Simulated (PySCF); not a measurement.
# From a raw peak list to a structure

Formula C$_{4}$H$_{5}$FO. The spectrum was simulated from the full spin Hamiltonian at 90 MHz with 1.2 Hz Lorentzian lines, from shifts rounded to 0.01 ppm and J to 0.1 Hz, couplings under 1 Hz left out.

Maxima in Hz from TMS (height), grouped by integral:
1H: 614.1 (57), 610.7 (88), 609.8 (86), 606.4 (59)
2H: 543.6 (15), 542.5 (22), 540.9 (23), 539.5 (25), 538.4 (20), 536.7 (19), 535.4 (25), 533.9 (26), 532.4 (26), 488.5 (52), 485.4 (100), 483.2 (99), 480.0 (58), 472.2 (32), 470.2 (18), 469.1 (21), 464.9 (33), 464.0 (25), 463.0 (21), 461.8 (25)
2H: 418.9 (19), 417.4 (24), 405.0 (77), 403.5 (71), 396.5 (48), 395.8 (48), 389.4 (41), 388.7 (41), 384.6 (33), 383.4 (38), 375.5 (15), 374.8 (16), 370.7 (72), 369.6 (68), 350.7 (41), 350.0 (41), 343.5 (35), 342.6 (35), 336.8 (18), 336.1 (18), 329.6 (17), 328.8 (17)

- PBE0-D3(BJ)/def2-SVP structure
- NMR shieldings at B97-2/pcSseg-2/GIAO
- spin–spin couplings from B3LYP/pcJ-1 (spin–dipole term only in couplings to heteroatoms)
- program: PySCF 2.14
- non-relativistic, isolated molecule, single conformer

Shifts are taken against calculated references (same method and geometry level): 1H (σref 31.36) against TMS.

Task: Analyse the multiplets.

Result: 1H NMR (90 MHz, computed): δ 6.78 (m, 1H), 5.58 (m, 1H), 5.38 (m, 1H), 4.36 (m, 1H), 4.05 (m, 1H). These are first-order names from the parameters used; overlap and second-order distortion can hide them in the list.

Task: What is the compound?

Result: SMILES F[C@@H]1C=COC1.

Numbering as in the mapped SMILES `[F:1][C@@H:2]1[CH:3]=[CH:4][O:5][CH2:6]1`. Hydrogens are named by the atom that carries them. Ha(C6) is cis to F1 on the ring; Hb(C6) is trans to F1 on the ring.

1. δ 6.78: H(C4), hydrogen on an alkene carbon bearing oxygen, coupled to F1 (4.5 Hz), H(C3) (3.3 Hz), H(C2) and Hb(C6) (1.0 Hz).
2. δ 5.58: H(C2), hydrogen on an allylic sp3 CH bonded to F, coupled to F1 (70.3 Hz), Hb(C6) (7.6 Hz), H(C3) (3.1 Hz), H(C4) and Ha(C6) (1.0 Hz).
3. δ 5.38: H(C3), hydrogen on a β carbon of an enol-ether or enamine type C=C, coupled to H(C4) and H(C2) (3.2 Hz), F1 (2.4 Hz).
4. δ 4.36: Ha(C6), hydrogen on an sp3 CH2 bonded to O, coupled to F1 (33.4 Hz), Hb(C6) (13.9 Hz), H(C2) (1.0 Hz).
5. δ 4.05: Hb(C6), hydrogen on an sp3 CH2 bonded to O, coupled to F1 (46.6 Hz), Ha(C6) (13.9 Hz), H(C2) (7.6 Hz), H(C4) (1.0 Hz).

The shifts were computed for this structure.

Splittings below 1 Hz are ignored in the labels, and close J values are merged. Unscaled 3J(H,H) at this level run about 10 % above measured values.

Wall-clock times with 11 atoms in the input: B3LYP/pcJ-1 indirect spin-spin coupling, 24 s; B97-2/pcSseg-2 NMR shielding, 33 s. They ran on one thread of Arm Neoverse V1. This isn't a like-for-like benchmark. The hosts were shared, so the times are rough.
